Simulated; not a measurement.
# ReRh3: from a trial structure to a relaxed crystal

Theory: DFT PBE, scalar-relativistic, plane waves, PAW. Cutoff 420 eV, Γ-centred k mesh, Gaussian smearing, no spin polarisation in the final step.

ReRh3 was placed on the A15 structure type (Pm-3n, No. 223), with Re in place of Si, Rh in place of Cr, at a guessed volume.

```yaml
crystal:
  lattice:
    - [4.84337, 0.00000, 0.00000]
    - [0.00000, 4.84337, 0.00000]
    - [0.00000, 0.00000, 4.84337]
  atoms:
    - { symbol: Re, position: [0.00000, 0.00000, 0.00000] }
    - { symbol: Re, position: [0.50000, 0.50000, 0.50000] }
    - { symbol: Rh, position: [0.00000, 0.50000, 0.25000] }
    - { symbol: Rh, position: [0.00000, 0.50000, 0.75000] }
    - { symbol: Rh, position: [0.25000, 0.00000, 0.50000] }
    - { symbol: Rh, position: [0.75000, 0.00000, 0.50000] }
    - { symbol: Rh, position: [0.50000, 0.75000, 0.00000] }
    - { symbol: Rh, position: [0.50000, 0.25000, 0.00000] }
```

Steps on the 4×4×4 mesh (8 atoms). 4 of 5 steps are shown, and the free energy counts from the last. Trial steps that were taken back and renewals of the plane-wave basis can be among the rows.

| step | ΔF (meV/atom) | V (Å³/atom) | P (GPa) |
| --- | --- | --- | --- |
| 1 | 8.4 | 14.20 | 7.52 |
| 2 | 12.7 | 15.04 | -8.00 |
| 3 | 0.4 | 14.59 | -0.44 |
| 5 | 0.0 | 14.57 | -0.01 |

A final relaxation ran on a 8×8×8 mesh. The relaxed crystal, Pm-3n (No. 223):

```
Re Rh
1.0
     4.88404    0.00000    0.00000
     0.00000    4.88404    0.00000
     0.00000    0.00000    4.88404
Re Rh
2 6
Cartesian
  0.0000 0.0000 0.0000
  2.4420 2.4420 2.4420
  0.0000 2.4420 1.2210
  0.0000 2.4420 3.6630
  1.2210 0.0000 2.4420
  3.6630 0.0000 2.4420
  2.4420 3.6630 0.0000
  2.4420 1.2210 0.0000
```

For ReRh3, the volume per atom is 14.56 Å³ and the density is 14.11 g/cm³. The energy over the elements is 0.14 eV/atom and the gap on the 8×8×8 mesh is 0 eV (a metal).

Energies over the elements count from the elements' standard structures at the same level, with no empirical corrections.

The final run used a 8×8×8 mesh on its 8-atom cell and 0.10 eV smearing. The k mesh leaves about 4 meV/atom of noise in metals. Spin–orbit coupling is left out.

A structure relaxed within its symmetry needn't be a true minimum.

Cost: 3 runs of about 3.6 core-minutes in all, on AMD EPYC (Zen 3) (shared hosts).